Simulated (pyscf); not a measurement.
One multi-bond step on the singlet surface with elements of a group swapped. ωB97M-D3(BJ)/def2-TZVP, kcal/mol, from the separated reactants. Structures and frequencies: ωB97X-D3(BJ)/def2-SVP in PySCF.

| step | barrier | reaction energy | imaginary mode (i cm⁻¹) |
|---|---|---|---|
| `[OH][SiH2][O][Ga]([Cl])[Cl]` + `[H][H]` → `[OH][SiH3]` + `[OH][Ga]([Cl])[Cl]` | 35.6 | +28.5 | 1566 |
| `[OH][SiH2][O][Ga]([F])[F]` + `[H][H]` -> `[OH][SiH3]` + `[OH][Ga]([F])[F]` | 35.8 | +30.4 | 1565 |
| `[OH][SiH2][O][In]([Cl])[Cl]` + `[H][H]` -> `[OH][SiH3]` + `[OH][In]([Cl])[Cl]` | ? | ? | 1542 |

**Question.** What belongs in the gaps?

**Answer.** 
- `[OH][SiH2][O][In]([Cl])[Cl]` + `[H][H]` -> `[OH][SiH3]` + `[OH][In]([Cl])[Cl]`, barrier: 36.1
- `[OH][SiH2][O][In]([Cl])[Cl]` + `[H][H]` -> `[OH][SiH3]` + `[OH][In]([Cl])[Cl]`, reaction energy: +31.2

Row 1: On the reactant side the descent ends in an adduct with a Ga–O, Ga–Si contact, 1.2 kcal/mol under the separated species and 37.5 kcal/mol under the saddle at ωB97X-D3(BJ)/def2-TZVP. On the product side the descent ends in an adduct with a Ga–O contact, 23.1 kcal/mol under the separated species and 26.7 kcal/mol under the saddle at ωB97X-D3(BJ)/def2-TZVP. Row 2: On the reactant side the descent ends in an adduct with a Ga–O, Ga–Si contact, 1.1 kcal/mol under the separated species and 37.5 kcal/mol under the saddle at ωB97X-D3(BJ)/def2-TZVP. On the product side the descent ends in an adduct with a Ga–O contact, 25.2 kcal/mol under the separated species and 27.2 kcal/mol under the saddle at ωB97X-D3(BJ)/def2-TZVP. Row 3: On the reactant side the descent ends in an adduct with a In–O, In–Si contact, 1.1 kcal/mol under the separated species and 38.1 kcal/mol under the saddle at ωB97X-D3(BJ)/def2-TZVP. On the product side the descent ends in an adduct with a In–O, O–Si contact, 23.1 kcal/mol under the separated species and 24.1 kcal/mol under the saddle at ωB97X-D3(BJ)/def2-TZVP. The metal–O and metal–Si contacts on the reactant side lie within the siloxy molecule, which has them without H2 too, so they don't bind the H2. Each row is the saddle that its search found. Elements up to Kr have no core potential and no relativistic terms here. Elements past Kr carry the def2 core potentials, without spin-orbit coupling.
